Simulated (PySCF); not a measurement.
## Calibrating a computed adiabatic electron affinity

Level of theory: ωB97X-D3(BJ)/ma-def2-TZVP single points in PySCF, grid level 2; every species was optimised with PBE0-D3(BJ)/ma-def2-SVP. The prefix ma- adds one diffuse s and one diffuse p function on all atoms but H. Zero-point energies come from unscaled PBE0-D3(BJ)/ma-def2-SVP harmonic frequencies.

```
                                      molecule  computed / eV  measured / eV
          carbon monosulfide, `[C-]#[S+]` (CS)           0.26           0.20
            acetyl, `C[C]=O` (C2H3O•, doublet)           0.33           0.42
                                  `C=S` (CH2S)           0.65           0.47
      isopropoxy, `CC(C)[O]` (C3H7O•, doublet)           1.69           1.86
propylthio radical, `CCC[S]` (C3H7S•, doublet)           1.91              ?
       oxoethenyl, `[CH]=C=O` (C2HO•, doublet)           2.26           2.34
```

**Question.** Fit a straight line to the complete rows and predict the measured value of `CCC[S]` (C3H7S•, doublet).

**Answer.** measured = -0.065 + 1.082·computed (5 points, rms 0.11 eV, correlation 0.993). At 1.91 this gives 2.00 eV; the measured value is 2.00 eV, so the fit is off by 0.00.

Measured values: NIST Chemistry WebBook, evaluated or the median of agreeing entries.

(propylthio radical) Run with `OMP_NUM_THREADS=1 python redox_run.py task.json out` on 1 thread of Arm Neoverse V1, a shared host. Structures, frequencies and single points: 9.5 min of wall time.
